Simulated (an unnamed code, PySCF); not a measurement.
Noncovalent pair: CH4 (SMILES C) (first 5 atoms) with C2H4 (SMILES C=C); geometry from B3LYP-D3(BJ)/def2-TZVP, rigid monomers moved along the line of their centres of mass till H2···C6 is 3.42 Å.
(charge 0, multiplicity 1):
```xyz
11

C      0.0112    -0.0139    -0.4492
H      0.5747     0.1408     0.4694
H      0.5880     0.3476    -1.2996
H     -0.1927    -1.0766    -0.5752
H     -0.9306     0.5309    -0.3922
C     -0.5234     0.0218     3.7051
C      0.5023     0.0071     4.5432
H     -0.9138    -0.8877     3.2652
H     -1.0141     0.9447     3.4208
H      0.8932     0.9175     4.9814
H      0.9937    -0.9160     4.8260
```

Interaction energies are E(AB) − E(A) − E(B) at the monomers' geometry in the complex; basis-set methods are counterpoise corrected.

Cores are frozen in the correlated methods. CBS(a, b) extrapolates the correlation energy as X⁻³ and adds the Hartree–Fock energy of set b.

Programs: unnamed code; PySCF for the dispersion terms. Each number belongs to the level named beside it.

PBE/def2-TZVPPD gives -1.0 kJ/mol for the interaction energy.

Question: How do the other levels lie against it? Give each less PBE: PBE-D3(BJ)/def2-TZVPPD, r2SCAN/def2-TZVPPD, B3LYP/def2-TZVPPD, wB97M-V/def2-TZVPPD, MP2/CBS(aug-cc-pVDZ, aug-cc-pVTZ), MP2/CBS(aug-cc-pVDZ, aug-cc-pVTZ) + ΔCCSD(T)/aug-cc-pVDZ.

Answer: PBE-D3(BJ)/def2-TZVPPD -1.6; r2SCAN/def2-TZVPPD 0.1; B3LYP/def2-TZVPPD 1.5; wB97M-V/def2-TZVPPD -0.7; MP2/CBS(aug-cc-pVDZ, aug-cc-pVTZ) -0.9; MP2/CBS(aug-cc-pVDZ, aug-cc-pVTZ) + ΔCCSD(T)/aug-cc-pVDZ -0.8 kJ/mol. 2 of 6 lie above PBE; the widest gap is to PBE-D3(BJ)/def2-TZVPPD.
